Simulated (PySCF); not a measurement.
C3H6ClFO.
SMILES with atom numbers: `[CH3:1][O:2][CH2:3][C@@H:4]([F:5])[Cl:6]`

A calculation gives these core lines: C 1s: 292.64 (area 1), 292.84 (area 1), 294.83 (area 1) eV; O 1s: 539.02 eV; F 1s: 693.17 eV; Cl 1s: 2829.00 eV; Cl 2p3/2: 206.41 eV.

Level of theory: delta-SCF UKS SCAN, pcX-2 on the ionised atom, pcseg-1 elsewhere, spin-free X2C (PySCF 2.14.0). One conformer (not necessarily the lowest) at the PBE0-D3(BJ)/def2-SVP geometry, without solvent, vibrations or thermal averaging.

Problem. Order the carbon atoms by C 1s binding energy.

Solution. 292.64 eV: C1 (methoxy carbon); 292.84 eV: C3 (sp3 carbon bound to oxygen); 294.83 eV: C4 (sp3 C–F carbon). The listed C 1s values span 2.19 eV, from C1 (bonded to O and 3 H) to C4 (bonded to F, Cl, C and H). The widest gap between neighbouring values is 1.99 eV, between 292.84 and 294.83 eV. Summing the Pauling electronegativity differences to the bonded atoms, each weighted by its formal bond order, gives -0.16 for the lowest site and +1.69 for the highest; no listed site has a larger sum than the highest.

Bonded neighbours of each site: C1: O and 3 H; O2: 2 C; C3: O, C and 2 H; C4: F, Cl, C and H; F5: C; Cl6: C.

Problem. Which photon energy gives electrons from Cl 1s of Cl6 a kinetic energy of 100 eV, and what is their de Broglie wavelength?

Solution. hν = 2829.00 + 100 = 2929.00 eV, recoil neglected; λ = 12.264 Å/√(E/eV) = 1.23 Å.

For 2p shells one spin-free hole was relaxed; a mean-field spin–orbit operator and the ground-state splitting of the three 2p orbitals were then diagonalised within the shell. The shell's mean is (2 × 2p3/2 + 2p1/2)/3, and the degeneracies 2j + 1 give areas of 2:1. 2p1/2 minus 2p3/2 (ligand field included): Cl 1.65 eV.

Conformer computed: `[CH3:1][O:2][CH2:3][C@@H:4]([F:5])[Cl:6]`: C1–O2–C3–C4 -176°, O2–C3–C4–F5 66°.

Timing: the PySCF run behind this (12 atoms in its input) took 41 s on one thread of Arm Neoverse V2, with a peak memory of 0.6 GiB. The host was shared, so the time is rough.
